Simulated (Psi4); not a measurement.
# PH2 (SMILES [PH2]) at UPBE0/def2-TZVP (sweep point 6)

Aim: the vertical ionisation energy of PH2 at UPBE0/def2-TZVP (sweep point 6), from 2 runs. 

Program for the calculation: Psi4 1.11.

4 further runs of the same task are left out: 4 set aside as unsound or not needed.

**1. The system as given**

PH2: 3 atoms, total charge 0, spin state doublet. As SMILES, `[PH2]`. Geometry: relaxed at PBE0-D4/def2-TZVP.

Bond lengths: P1–H2 1.424 Å, P1–H3 1.424 Å. Angles: H2–P1–H3 91.5°.

**2. A single-point energy at UPBE0/def2-TZVP (sweep point 6)**

File job.inp:

```
memory 1.6 GB

molecule mol {
  0 2
  P      0.99348572    -0.58462457     0.48794618
  H      0.21663820     1.98702812     0.33400909
  H     -1.21012392    -1.40240355    -0.82197417
  units bohr
  symmetry c1
}

set {
  basis def2-TZVP
  reference uks
  puream true
  scf_type pk
  dft_radial_points 99
  dft_spherical_points 590
  maxiter 100
}

energy("pbe0")
```

Started as:

```sh
$ psi4 -i job.inp -o job.out -n 1
```

job.out:

```text
[...]
  Running in c1 symmetry.
[...]
  Nuclear repulsion =   11.408385686419805
[...]
  Multiplicity = 2
[...]
  Nalpha       = 9
  Nbeta        = 8
[...]
    Number of basis functions: 49
[...]
   @UKS iter   1:  -342.34915025698371   -3.05019e-01   6.81558e-03 ADIIS/DIIS
[...]
   @UKS iter   7:  -342.38060160250240   -5.37231e-08   8.86410e-07 DIIS
[...]
   @S^2 Observed:                7.571464622E-01
[...]
    Orbital Energies [Eh]
    ---------------------
    Alpha Occupied:
       1A    -77.223775     2A     -6.620233     3A     -4.761647
       4A     -4.753847     5A     -4.750824     6A     -0.655611
       7A     -0.399375     8A     -0.322389     9A     -0.265295
    Alpha Virtual:
      10A      0.024948    11A      0.040744    12A      0.182126
      13A      0.189579    14A      0.234419    15A      0.248830
      16A      0.250858    17A      0.255345    18A      0.257124
      19A      0.351005    20A      0.473015    21A      0.531339
      22A      0.591340    23A      1.162487    24A      1.174561
      25A      1.197632    26A      1.212350    27A      1.214673
[...]
  @UKS Final Energy:  -342.38060160250240
   => Energetics <=
    Nuclear Repulsion Energy =             11.4083856864198054
    One-Electron Energy =                -495.6956015197510510
    Two-Electron Energy =                 159.8879524665148608
    DFT Exchange-Correlation Energy =     -17.9813382356860103
    Empirical Dispersion Energy =           0.0000000000000000
    VV10 Nonlocal Energy =                  0.0000000000000000
    Total Energy =                       -342.3806016025023951
[...]
 Multipole Moments:
 ------------------------------------------------------------------------------------
     Multipole            Electronic (a.u.)      Nuclear  (a.u.)        Total (a.u.)
 ------------------------------------------------------------------------------------
 L = 1.  Multiply by 2.5417464519 to convert [e a0] to [Debye]
 Dipole X            :          1.3710705           -1.5940472           -0.2229767
 Dipole Y            :         -0.7282888            0.8467280            0.1184392
 Dipole Z            :         -0.0000000            0.0000000           -0.0000000
 Magnitude           :                                                    0.2524806
[...]
```

Run time: 6.3 s. Hardware: 1 thread of Intel Xeon at 2.70GHz, shared host; peak memory 0.46 GiB.

**3. The singlet cation, same level**

File h2p.dat:

```
memory 1600 mb

molecule {
  1 1
  P      0.99348572    -0.58462457     0.48794618
  H      0.21663820     1.98702812     0.33400909
  H     -1.21012392    -1.40240355    -0.82197417
  units bohr
  symmetry c1
}

set {
  basis def2-TZVP
  reference rks
  puream true
  scf_type pk
  dft_radial_points 99
  dft_spherical_points 590
}

result, w = energy('pbe0', return_wfn=True)
```

Started as:

```sh
$ psi4 h2p.dat h2p.out -n 1
```

h2p.out:

```text
[...]
  Running in c1 symmetry.
[...]
  Nuclear repulsion =   11.408385686419805
[...]
  Multiplicity = 1
[...]
  Nalpha       = 8
  Nbeta        = 8
[...]
    Number of basis functions: 49
[...]
   @RKS iter   1:  -342.00541020470683    3.87209e-02   4.71217e-03 ADIIS/DIIS
[...]
   @RKS iter   6:  -342.01318304839555   -1.27931e-08   8.65143e-07 DIIS
[...]
    Orbital Energies [Eh]
    ---------------------
    Doubly Occupied:
       1A    -77.604996     2A     -6.994318     3A     -5.138133
       4A     -5.124857     5A     -5.121775     6A     -0.961812
       7A     -0.700125     8A     -0.623528
[...]
  @RKS Final Energy:  -342.01318304839555
   => Energetics <=
    Nuclear Repulsion Energy =             11.4083856864198054
    One-Electron Energy =                -489.7327208843158246
    Two-Electron Energy =                 154.0652878569997597
    DFT Exchange-Correlation Energy =     -17.7541357074992874
    Empirical Dispersion Energy =           0.0000000000000000
    VV10 Nonlocal Energy =                  0.0000000000000000
    Total Energy =                       -342.0131830483955468
[...]
 Multipole Moments:
 ------------------------------------------------------------------------------------
     Multipole            Electronic (a.u.)      Nuclear  (a.u.)        Total (a.u.)
 ------------------------------------------------------------------------------------
 L = 1.  Multiply by 2.5417464519 to convert [e a0] to [Debye]
 Dipole X            :          1.1896682           -1.5940472           -0.4043790
 Dipole Y            :         -0.6319299            0.8467280            0.2147981
 Dipole Z            :         -0.0000000            0.0000000           -0.0000000
 Magnitude           :                                                    0.4578871
[...]
```

Run time: 5.1 s. Hardware: 1 thread of Intel Xeon at 2.70GHz, shared host; peak memory 0.45 GiB.

**4. Results**

Level: UPBE0/def2-TZVP (sweep point 6).

```
                                          quantity          value
                         doublet PH2: total energy  -342.38060 Eh
                        doublet PH2: dipole moment         0.64 D
   doublet PH2: HOMO energy (highest over α and β)       -7.22 eV
    doublet PH2: LUMO energy (lowest over α and β)       -3.03 eV
                                 doublet PH2: ⟨S²⟩          0.757
                      singlet cation: total energy  -342.01318 Eh
                       singlet cation: HOMO energy      -16.97 eV
                       singlet cation: LUMO energy      -12.66 eV
                     singlet cation: HOMO–LUMO gap        4.30 eV
vertical ionisation energy (to the singlet cation)       9.998 eV
```

What this shows: The vertical ionisation energy comes to 10.00 eV (965 kJ/mol). Only the singlet of the ionised species was computed; a triplet could lie lower.
